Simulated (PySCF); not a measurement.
Simulated outer-valence photoelectron spectrum of `Clc1ncns1`. Computed with EOM-IP-CCSD/aug-cc-pVDZ in PySCF, restricted Hartree–Fock reference, frozen core, non-relativistic, gas phase, PBE0-D3(BJ)/def2-SVP geometry.

Each root has a Gaussian of 0.5 eV full width with its one-hole share as area; cross sections and vibrations are left out, and the highest printed point is 100.

(ionisation energy (eV), intensity): (9.6, 1), (9.8, 12), (10.0, 44), (10.2, 69), (10.4, 56), (10.6, 61), (10.8, 89), (11.0, 100), (11.2, 93), (11.4, 86), (11.6, 67), (11.8, 28), (12.0, 5), (12.2, 0), (12.4, 2), (12.6, 14), (12.8, 52), (13.0, 92), (13.2, 100), (13.4, 81), (13.6, 70), (13.8, 71), (14.0, 40), (14.2, 10), (14.4, 1), (14.6, 0), (14.8, 0), (15.0, 3), (15.2, 18), (15.4, 52), (15.6, 61), (15.8, 30), (16.0, 6), (16.2, 0)

**Question.** Where are the maxima, and how many lines lie under the curve?

**Answer.** 5 maxima, at 10.2, 11.0, 13.1, 13.7 and 15.5 eV, from 8 lines. At this width some lines have no maximum of their own.

**Question.** List the lines with their holes.

**Answer.** 
```csv
E (eV),leading hole (HF orbital),area,Koopmans (eV)
10.20,HOMO,0.95,10.47
10.78,HOMO-2,0.94,12.64
11.12,HOMO-1,0.94,11.78
11.52,HOMO-3,0.95,12.88
12.98,HOMO-5,0.94,14.46
13.29,HOMO-4,0.94,14.37
13.78,HOMO-6,0.94,15.06
15.54,HOMO-7,0.90,17.20
```

The widest gap, 1.76 eV, lies between 13.78 and 15.54 eV. Only orbitals with −ε under 21 eV, eight at most, were ionised, so the high end of the curve may lack lines.

Timing: the PySCF run behind this (7 atoms in its input) needed 5.3 min of wall time on one thread (processor not recorded).
